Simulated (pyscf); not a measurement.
HO–Si(F)(F)–F (SMILES O[Si](F)(F)F) + F–C:–F (SMILES F[C]F) [singlet] → F–CH(F)–O–Si(F)(F)–F (SMILES FC(F)O[Si](F)(F)F) (insertion; singlet surface; H–O broken, C–O, C–H formed). Structures and frequencies: ωB97X-D3(BJ)/def2-SVP in PySCF. Rate constants from transition-state theory at the high-pressure limit, ωB97M-D3(BJ)/def2-TZVP energies (ideal gas, 1 atm, RRHO with modes under 100 cm⁻¹ raised to 100, one conformer, R ln 2 for chiral ones without a mode under 150 cm⁻¹; no tunnelling), k in cm³ molecule⁻¹ s⁻¹.

| T (K) | 1000/T | log10 k |
|---|---|---|
| 298 | 3.354 | -30.98 |
| 600 | 1.667 | ? |
| 900 | 1.111 | -19.71 |
| 1200 | 0.833 | -18.14 |

Question: Fit an Arrhenius line to the three values, give the activation energy, and predict k at 600 K.

Answer: Least squares gives log10 k = -13.99 − 5.07 × 1000/T, so Ea = 5.07 × ln 10 × 1.987 = 23.2 kcal/mol, against an electronic barrier of 21.0. At 600 K the line gives -22.44; the computed value is -22.63 (ΔG‡ = 45.7 kcal/mol), a factor 1.5 under the line, since the plot is curved. On the reactant side the descent ends in a complex (not fully relaxed), 5.5 kcal/mol under the separated species and 25.6 kcal/mol under the saddle at ωB97X-D3(BJ)/def2-TZVP. This is the saddle that the search found; another between the same sides may lie lower.
